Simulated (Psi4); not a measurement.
# B2PLYP/6-311+G(d,p) (density fitting for correlation) run of C3O2 (carbon suboxide)

Aim: the energy change on altering one bond length of C3O2 (carbon suboxide) at B2PLYP/6-311+G** (density fitting for correlation), from 2 runs. 

Program for the calculation: Psi4 1.11.

1 further run of the same task is left out (it didn't finish).

## 1. The system as given

C3O2 has 5 atoms, charge 0, and is taken as a singlet. As SMILES, `O=C=C=C=O`. The coordinates come from a PBE0-D4/def2-TZVP relaxation.

Bond lengths: O1–C2 1.155 Å, C2–C3 1.272 Å, C3–C4 1.272 Å, C4–O5 1.155 Å. Angles: O1–C2–C3 180.0°, C2–C3–C4 179.9°, C3–C4–O5 180.0°.

## 2. The energy at B2PLYP/6-311+G(d,p) (density fitting for correlation)

The input, calc.in:

```
memory 1.6 GB

molecule {
  O      0.309400    -2.066800     1.252900
  C      0.166300    -1.090000     0.652600
  C      0.008600    -0.014800    -0.008100
  C     -0.146600     1.060500    -0.669200
  O     -0.287900     2.037500    -1.269700
  units angstrom
  symmetry c1
  no_reorient
  no_com
}

set {
  basis 6-311+G**
  puream true
  e_convergence 1e-09
  d_convergence 1e-08
  scf_type pk
  dft_radial_points 99
  dft_spherical_points 590
  num_frozen_docc 5
}

E, wfn = energy('b2plyp', return_wfn=True)
```

The run is started by

```sh
$ psi4 -i calc.in -o calc.out -n 1
```

calc.out:

```text
[...]
  Running in c1 symmetry.
[...]
  Nuclear repulsion =  123.055122810583683
[...]
  Multiplicity = 1
[...]
  Nalpha       = 17
  Nbeta        = 17
[...]
    Number of basis functions: 110
[...]
   @RKS iter   1:  -264.18022968939414   -7.16827e-01   5.50889e-03 ADIIS/DIIS
[...]
   @RKS iter  11:  -264.31649196199220   -2.50111e-12   1.14099e-09 DIIS
[...]
    Orbital Energies [Eh]
    ---------------------
    Doubly Occupied:
       1A    -19.819116     2A    -19.819098     3A    -10.794036
       4A    -10.794026     5A    -10.650329     6A     -1.301424
       7A     -1.300545     8A     -0.955187     9A     -0.813870
      10A     -0.637960    11A     -0.629686    12A     -0.573990
      13A     -0.573990    14A     -0.545588    15A     -0.545588
      16A     -0.347251    17A     -0.347251
[...]
  @RKS Final Energy:  -264.31649196199220
   => Energetics <=
    Nuclear Repulsion Energy =            123.0551228105836827
    One-Electron Energy =                -602.3407901844512935
    Two-Electron Energy =                 230.9479131163358261
    DFT Exchange-Correlation Energy =     -15.9787377044604124
    Empirical Dispersion Energy =           0.0000000000000000
    VV10 Nonlocal Energy =                  0.0000000000000000
    Total Energy =                       -264.3164919619921989
[...]
 Multipole Moments:
 ------------------------------------------------------------------------------------
     Multipole            Electronic (a.u.)      Nuclear  (a.u.)        Total (a.u.)
 ------------------------------------------------------------------------------------
 L = 1.  Multiply by 2.5417464519 to convert [e a0] to [Debye]
 Dipole X            :         -0.6456246            0.6459084            0.0002838
 Dipole Y            :          0.9449698           -0.9452410           -0.0002713
 Dipole Z            :          0.5340755           -0.5340366            0.0000389
 Magnitude           :                                                    0.0003945
[...]
```

Wall time 23 s (1 thread of Intel Xeon Platinum 8259CL at 2.50GHz (Skylake/Cascade Lake), shared host); peak memory 0.52 GiB.

## 3. The distorted shape at the same level

The input, c3o2.xyz:

```xyz
5
C3O2
O      0.423875    -2.848205     1.733119
C      0.166300    -1.090000     0.652600
C      0.008600    -0.014800    -0.008100
C     -0.146600     1.060500    -0.669200
O     -0.287900     2.037500    -1.269700
```

The input, c3o2_ase.py:

```python
import numpy as np
from ase.calculators.psi4 import Psi4
from ase.io import read

atoms = read('c3o2.xyz')
calc = Psi4(atoms=atoms, method='b2plyp', basis='6-311+G**', memory='1600MB', num_threads=1, charge=0, multiplicity=1, label='calc')
calc.psi4.set_options({'puream': True, 'e_convergence': 1e-09, 'd_convergence': 1e-08, 'scf_type': 'pk', 'dft_radial_points': 99, 'dft_spherical_points': 590, 'num_frozen_docc': 5})
atoms.calc = calc

print(f'energy: {atoms.get_potential_energy():.6f} eV')
```

The run is started by

```sh
$ python c3o2_ase.py
```

calc.dat:

```text
[...]
  Running in c1 symmetry.
[...]
  Nuclear repulsion =  107.909936472964489
[...]
  Multiplicity = 1
[...]
  Nalpha       = 17
  Nbeta        = 17
[...]
    Number of basis functions: 110
[...]
   @RKS iter   1:  -263.77689149017516   -1.13604e+00   6.57946e-03 DIIS/ADIIS
[...]
   @RKS iter  13:  -264.03479765810710   -4.46789e-11   9.01339e-09 DIIS
[...]
    Orbital Energies [Eh]
    ---------------------
    Doubly Occupied:
       1A    -19.890749     2A    -19.780660     3A    -10.858712
       4A    -10.783928     5A    -10.691306     6A     -1.363770
       7A     -1.008974     8A     -0.997296     9A     -0.858186
      10A     -0.694672    11A     -0.618504    12A     -0.618504
      13A     -0.458037    14A     -0.426202    15A     -0.426202
      16A     -0.369036    17A     -0.369036
[...]
  @RKS Final Energy:  -264.03479765810710
   => Energetics <=
    Nuclear Repulsion Energy =            107.9099364729644890
    One-Electron Energy =                -572.0496864528015522
    Two-Electron Energy =                 215.9431554480573823
    DFT Exchange-Correlation Energy =     -15.8382031263273859
    Empirical Dispersion Energy =           0.0000000000000000
    VV10 Nonlocal Energy =                  0.0000000000000000
    Total Energy =                       -264.0347976581070952
[...]
 Multipole Moments:
 ------------------------------------------------------------------------------------
     Multipole            Electronic (a.u.)      Nuclear  (a.u.)        Total (a.u.)
 ------------------------------------------------------------------------------------
 L = 1.  Multiply by 2.5417464519 to convert [e a0] to [Debye]
 Dipole X            :         -0.2377504            0.0002979           -0.2374524
 Dipole Y            :          1.6282776           -0.0019875            1.6262901
 Dipole Z            :         -1.0008032            0.0012209           -0.9995823
 Magnitude           :                                                    1.9236340
[...]
```

Standard output:

```text
energy: -7191.872357 eV
```

Run time: 22 s. Hardware: 1 thread of Intel Xeon Platinum 8259CL at 2.50GHz (Skylake/Cascade Lake), shared host; peak memory 0.54 GiB.

## 4. Outcome

At B2PLYP/6-311+G** (density fitting for correlation), 5 core orbitals frozen:

| quantity | value |
| --- | --- |
| first shape: total energy | -264.58297 Eh |
| first shape: HOMO energy (SCF part's orbitals) | -9.45 eV |
| first shape: LUMO energy (SCF part's orbitals) | -0.52 eV |
| first shape: HOMO–LUMO gap (SCF part's orbitals) | 8.93 eV |
| distorted shape: total energy | -264.29644 Eh |
| distorted shape: HOMO energy (SCF part's orbitals) | -10.04 eV |
| distorted shape: LUMO energy (SCF part's orbitals) | -2.62 eV |
| distorted shape: HOMO–LUMO gap (SCF part's orbitals) | 7.42 eV |
| energy change with the O1–C2 bond stretched from 1.155 to 2.080 Å | 7.797 eV |

What this shows: With the O1–C2 bond stretched from 1.155 to 2.080 Å the energy rises by 7.80 eV (752 kJ/mol). The first shape isn't relaxed at this level, so the change isn't measured from a minimum. A restricted reference can't describe the breaking bond well at this length.
